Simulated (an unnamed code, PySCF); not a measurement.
Breaking the F1–H2 bond in HF (multiplicity 1 held). Energies count from the point at 0.925 Å.


Restricted levels (R-, RO-) in cc, def2 and unpolarised 6-31G sets keep to the state of the molecule at rest. U- levels take the lowest unrestricted solution at each point, which mixes spins at long bonds. Active spaces are followed from rest. Left out are points that failed, MP2 points that dive below the minimum, coupled-cluster points behind a jump of the amplitudes or a sharp parting from full CI or MRCI, small-basis points behind a change of solution, and semi-empirical points at long bonds. Levels need not reach the same state.

Frozen-core correlation. Rows in 3-21G carry no dispersion term and start afresh at each structure.

Codes used: unnamed code; PySCF for 3-21G rows.

Energies in kcal/mol.

| R (Å) | R-HF/3-21G | U-r2SCAN/cc-pVTZ | R-B3LYP/cc-pVTZ | U-B3LYP/cc-pVTZ | FIC-NEVPT4(SD) on CASSCF(8,5)/cc-pVTZ | FIC-MRCISD+Q on CASSCF(8,5)/cc-pVTZ |
|---|---|---|---|---|---|---|
| 0.740 | 42.8 | 36.4 | 36.8 | 36.8 | 35.7 | 35.5 |
| 0.832 | 9.4 | 6.8 | 6.9 | 6.9 | 6.3 | 6.2 |
| 0.925 | 0.0 | 0.0 | 0.0 | 0.0 | 0.0 | 0.0 |
| 1.017 | 3.5 | 5.0 | 4.9 | 4.9 | 5.6 | 5.7 |
| 1.109 | 13.8 | 15.9 | 15.6 | 15.6 | 17.1 | 17.2 |
| 1.248 | 35.4 | 36.5 | 36.2 | 36.2 | 38.4 | 38.6 |
| 1.387 | 59.6 | 57.9 | 57.5 | 57.5 | 60.2 | 60.3 |
| 1.618 | 98.7 | 89.6 | 89.8 | 89.6 | 91.0 | 91.0 |
| 1.849 | 133.2 | 109.1 | 116.1 | 110.0 | 112.2 | 112.0 |
| 2.126 | 167.7 | 121.8 | 139.9 | 122.9 | 126.3 | 125.9 |
| 2.496 | 202.8 | 129.9 | 161.6 | 131.0 | 133.6 | 133.1 |
| 2.958 | 232.5 | 134.1 | 177.8 | 135.1 | 136.0 | 135.4 |
| 3.698 | left out | 136.1 | 190.3 | 136.9 | 136.6 | 136.0 |

Doubts at one or more of the structures used: a restricted determinant that unrestricted orbitals would lower (R-HF/3-21G, R-B3LYP/cc-pVTZ); a spin-contaminated determinant (U-r2SCAN/cc-pVTZ, U-B3LYP/cc-pVTZ).
